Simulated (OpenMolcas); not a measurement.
**CH2F2N (SMILES N[C](F)F) at 5 levels**

Wanted: a comparison of 5 runs (UHF/STO-3G, UHF/def2-SVP, UB3LYP/6-31G*, ROMP2/STO-3G, ROCCSD/6-31G) of CH2F2N. 

Program for the calculation: OpenMolcas 26.06.

5 further runs of the same task are left out: 5 set aside as unsound or not needed.

## (1) The molecule

CH2F2N has 6 atoms, charge 0, and is taken as a doublet. As SMILES, `N[C](F)F`. Geometry: relaxed at GFN2-xTB. This is one conformer, not always the lowest.

Bond lengths: N1–C2 1.374 Å, C2–F3 1.353 Å, C2–F4 1.350 Å, N1–H5 1.011 Å, N1–H6 1.009 Å. Angles: N1–C2–F3 116.0°, N1–C2–F4 115.5°, F3–C2–F4 109.4°, C2–N1–H5 116.4°, C2–N1–H6 115.8°, H5–N1–H6 115.4°.

## (2) Energy and forces at UHF/STO-3G (run 1)

run.inp reads:

```
>>> EXPORT MOLCAS_PRINT=2

&GATEWAY
 BASLIB
 $CurrDir
 COORD
 6
 bohr
 N     -0.10520105     1.44603733     0.30664586
 C     -0.81269562    -1.03165818    -0.01456979
 F      0.30084440    -2.72825430     1.54220549
 F     -0.72607057    -1.89819210    -2.41312357
 H      0.39285516     2.39936636    -1.27291952
 H      0.95026768     1.81271979     1.85178042
 BASIS
 STO-3G
 GROUP
 NoSym

&SEWARD

&SCF
 UHF
 SPIN
 2
 THRESHOLDS
 1e-10 1e-07 1e-07 1e-05
 PRORBITALS
 1

&ALASKA
```

The basis set STO-3G is read from a file made from the Basis Set Exchange's data (not shown).

Started as:

```sh
$ export MOLCAS_MEM=1860
$ pymolcas run.inp > run.log
```

Log:

```text
--- Start Module: gateway ---
[...]
--- Stop Module: gateway /rc=_RC_ALL_IS_WELL_ ---
[...]
      Basis functions           22
[...]
--- Start Module: scf ---
[...]
       Convergence after  14 Iterations
[...]
::    Total SCF energy                               -288.3239601899
[...]
      Total spin, S                                     0.5026000491
[...]
      Total electronic charge=   33.000000
      Total            charge=   -0.000000
[...]
      Dipole Moment (debye):
      Origin of the operator (angstrom)=   -0.1439   -0.6075   -0.0949
                   X=  1.1067E+00               Y=  1.3342E+00               Z=  6.4014E-02           Total=  1.7346E+00
      Quadrupole Moment (debye*angstrom):
[...]
--- Stop Module: scf /rc=_RC_ALL_IS_WELL_ ---
--- Start Module: alaska ---
[...]
 *              Molecular gradients               *
 **************************************************
  Irreducible representation: a
 ------------------------------------------------------------------------------------------
                              X                       Y                       Z
 ------------------------------------------------------------------------------------------
  N1               -3.96760232621141E-03   -5.60652814600218E-02   -7.68375940232602E-03
  C2                2.62591111145722E-02    6.26672891221243E-02    4.33280780818857E-03
  F3               -6.28596668116632E-03    3.53536508144536E-03   -1.07550640479293E-02
  F4                1.90487506754433E-04   -8.50598982993667E-04    1.47799689470887E-02
  H5               -6.71632981163461E-03   -5.08858720684469E-03    6.16760411654527E-03
  H6               -9.47969980228969E-03   -4.19818655372906E-03   -6.84155742154502E-03
 ------------------------------------------------------------------------------------------
--- Stop Module: alaska /rc=_RC_ALL_IS_WELL_ ---
[...]
```

It took 1.8 s on 1 thread of Arm Neoverse V2, shared host; peak memory 0.37 GiB.

## (3) Energy and forces at UHF/def2-SVP (run 2)

mol.inp reads:

```
* CH2F2N Hartree-Fock

&gateway
  baslib
  $CurrDir
  coord
  6
  angstrom
  N       -0.055670       0.765210       0.162270
  C       -0.430060      -0.545930      -0.007710
  F        0.159200      -1.443730       0.816100
  F       -0.384220      -1.004480      -1.276970
  H        0.207890       1.269690      -0.673600
  H        0.502860       0.959250       0.979920
  basis
  def2-SVP
  group
  NoSym

&seward

&scf
  uhf
  spin
  2
  thresholds
  1e-10 1e-07 1e-07 1e-05
  prorbitals
  1 1

&alaska
```

The basis set def2-SVP is read from a file made from the Basis Set Exchange's data (not shown).

Started as:

```sh
$ export MOLCAS_MEM=1860
$ pymolcas mol.inp > mol.log
```

Log:

```text
--- Start Module: gateway ---
[...]
--- Stop Module: gateway /rc=_RC_ALL_IS_WELL_ ---
[...]
      Basis functions           66
[...]
--- Start Module: scf ---
[...]
       Convergence after  17 Iterations
[...]
::    Total SCF energy                               -292.0768741485
[...]
      Total spin, S                                     0.5032285775
[...]
      Total electronic charge=   33.000000
      Total            charge=   -0.000000
[...]
      Dipole Moment (debye):
      Origin of the operator (angstrom)=   -0.1439   -0.6075   -0.0949
                   X=  1.1397E+00               Y=  2.4521E+00               Z=  2.7643E-01           Total=  2.7181E+00
      Quadrupole Moment (debye*angstrom):
[...]
--- Stop Module: scf /rc=_RC_ALL_IS_WELL_ ---
[...]
--- Start Module: alaska ---
[...]
 *              Molecular gradients               *
 **************************************************
  Irreducible representation: a
 ------------------------------------------------------------------------------------------
                              X                       Y                       Z
 ------------------------------------------------------------------------------------------
  N1               -1.06014284659979E-02   -1.46184867784882E-03    3.68508009147739E-03
  C2                1.89884547870456E-03    3.55806594636561E-02    6.91537889594418E-03
  F3                7.86589709343044E-03   -2.57685545339950E-02    1.95765415616105E-02
  F4               -4.30539406375430E-03   -1.62700235274365E-02   -2.93770736714833E-02
  H5                1.16334533613638E-03    6.09490368847032E-03   -8.39098731344601E-03
  H6                3.97873462145171E-03    1.82486358717160E-03    7.59106043589197E-03
 ------------------------------------------------------------------------------------------
--- Stop Module: alaska /rc=_RC_ALL_IS_WELL_ ---
[...]
```

Run time: 4.2 s. Hardware: 1 thread of Arm Neoverse V2, shared host; peak memory 0.41 GiB.

## (4) Energy and forces at UB3LYP/6-31G(d) (Cartesian functions) (run 3)

test.inp reads:

```
* CH2F2N Kohn-Sham DFT
>>> EXPORT MOLCAS_PRINT=2
&gateway
baslib=$CurrDir
coord
6
angstrom
N       -0.055670       0.765210       0.162270
C       -0.430060      -0.545930      -0.007710
F        0.159200      -1.443730       0.816100
F       -0.384220      -1.004480      -1.276970
H        0.207890       1.269690      -0.673600
H        0.502860       0.959250       0.979920
basis=6-31Gs
group=NoSym
&seward
gridinput
Grid=UltraFine
End of Grid
&scf
uhf
spin=2
ksdft=B3LYP
thresholds=1e-10 1e-07 1e-07 1e-05
prorbitals=1 2
&alaska
```

The basis set 6-31G* is read from a file made from the Basis Set Exchange's data (not shown).

Started as:

```sh
$ export MOLCAS_MEM=1860
$ pymolcas test.inp > test.log
```

Log:

```text
--- Start Module: gateway ---
[...]
--- Stop Module: gateway /rc=_RC_ALL_IS_WELL_ ---
[...]
      Basis functions           64
[...]
--- Start Module: scf ---
[...]
       Convergence after  15 Iterations
[...]
::    Total KS-DFT energy                            -293.6674932814
[...]
      Total spin, S                                     0.5010259205
[...]
      Total electronic charge=   33.000000
      Total            charge=   -0.000000
[...]
      Dipole Moment (debye):
      Origin of the operator (angstrom)=   -0.1439   -0.6075   -0.0949
                   X=  1.3974E+00               Y=  2.1197E+00               Z=  1.4554E-01           Total=  2.5430E+00
      Quadrupole Moment (debye*angstrom):
[...]
--- Stop Module: scf /rc=_RC_ALL_IS_WELL_ ---
[...]
--- Start Module: alaska ---
[...]
 *              Molecular gradients               *
 **************************************************
  Irreducible representation: a
 ------------------------------------------------------------------------------------------
                              X                       Y                       Z
 ------------------------------------------------------------------------------------------
  N1               -2.97689180807070E-03   -5.50478215195405E-03    1.51157473842334E-03
  C2                1.60162845538316E-02    1.74177448360648E-02   -7.34503814505238E-04
  F3               -5.08634884287584E-03   -4.18684292601235E-03   -2.92994986350159E-03
  F4               -3.15604190114960E-03   -6.51102173790186E-03    2.42008266887339E-03
  H5               -2.28141518860214E-03   -4.81811280427014E-04    1.20939344593829E-03
  H6               -2.51558681313302E-03   -7.33286739773575E-04   -1.47659717522597E-03
 ------------------------------------------------------------------------------------------
--- Stop Module: alaska /rc=_RC_ALL_IS_WELL_ ---
[...]
```

Run time: 27 s. Hardware: 1 thread of Arm Neoverse V2, shared host; peak memory 0.4 GiB.

Run 4 isn't shown in full; the table further down has it.

## (5) A single-point energy at ROCCSD/6-31G (run 5)

job.input reads:

```
>>> EXPORT MOLCAS_PRINT=2

&gateway
  basisset
  N.6-31G....
  N1 -0.055670 0.765210 0.162270 angstrom
  End of Basis
  basisset
  C.6-31G....
  C2 -0.430060 -0.545930 -0.007710 angstrom
  End of Basis
  basisset
  F.6-31G....
  F3 0.159200 -1.443730 0.816100 angstrom
  F4 -0.384220 -1.004480 -1.276970 angstrom
  End of Basis
  basisset
  H.6-31G....
  H5 0.207890 1.269690 -0.673600 angstrom
  H6 0.502860 0.959250 0.979920 angstrom
  End of Basis

&seward

&scf
  uhf
  spin=2
  iterations=70
  nodamp
  prorbitals=1

&rasscf
  fileorb=$Project.UnaOrb
  spin=2
  nactel=1 0 0
  inactive=16
  ras2=1
  outorbitals=Canonical
  orblisting=NoCore

&motra
  jobiph
  frozen=0

&ccsdt
  ccsd
  iterations=50
  extrapolation=5 4
```

Started as:

```sh
$ export MOLCAS_MEM=1860
$ pymolcas job.input > job.log
```

Log:

```text
--- Start Module: gateway ---
[...]
--- Stop Module: gateway /rc=_RC_ALL_IS_WELL_ ---
[...]
      Basis functions           40
[...]
       Convergence after  13 Iterations
[...]
::    Total SCF energy                               -292.2087067733
[...]
      Total spin, S                                     0.5033250516
[...]
      Number of active orbitals                  1
[...]
      Spin quantum number                      0.5
[...]
      Active orbitals                            1
[...]
      Number of CSFs                             1
[...]
      Number of root(s) required                 1
[...]
      Convergence after  7 iterations
[...]
      printout of CI-coefficients larger than  0.05 for root  1
      energy=    -292.206357
      conf/sym  1     Coeff  Weight
             1  u   1.00000 1.00000
      Natural orbitals and occupation numbers for root  1
      sym 1:   1.000000
      ************************************************************************************************************************
      *                                                    Final results                                                     *
[...]
::    RASSCF root number  1 Total energy:   -292.20635704
[...]
      Total electronic charge=   33.000000
      Total            charge=   -0.000000
[...]
      Dipole Moment (debye):
      Origin of the operator (angstrom)=   -0.1439   -0.6075   -0.0949
                   X=  1.2963E+00               Y=  2.5968E+00               Z=  2.9240E-01           Total=  2.9170E+00
      Quadrupole Moment (debye*angstrom):
[...]
--- Start Module: motra ---
[...]
      *** WARNING: Default frozen orbitals is overwritten by user input.
      *** Default values:   4
[...]
--- Stop Module: motra /rc=_RC_ALL_IS_WELL_ ---
--- Start Module: ccsdt ---
[...]
      Convergence after                    18  Iterations
      Total energy (diff) :    -292.64482269       0.00000000
[...]
--- Stop Module: ccsdt /rc=_RC_ALL_IS_WELL_ ---
[...]
```

Run time: 7.5 s. Hardware: 1 thread of Arm Neoverse V2, shared host; peak memory 0.37 GiB.

## (6) Overview of the runs

```csv
run,level,Cartesian functions,integration grid,energy (Eh),dipole moment (D),HOMO energy (eV),LUMO energy (eV),wall time
1,UHF/STO-3G,no,–,-288.323960,1.73,-6.81,8.46,1.8 s
2,UHF/def2-SVP,no,–,-292.076874,2.72,-10.10,3.98,4.2 s
3,UB3LYP/6-31G* (Cartesian functions),yes,UltraFine,-293.667493,2.54,-4.88,-0.59,27 s
4,ROMP2/STO-3G,no,–,-288.440493,–,–,–,2.2 s
5,ROCCSD/6-31G,no,–,-292.644823,–,–,–,7.5 s
```

## (7) Summary of results

```
           quantity          value
run 5: total energy  -292.64482 Eh
```

**Reading.** Over runs 1, 2, 3 the dipole moment (its size) runs from 1.73 D (UHF/STO-3G) to 2.72 D (UHF/def2-SVP). In runs 1, 4 the basis is minimal, so the values are rough. All runs together took 43 s, the longest 27 s.
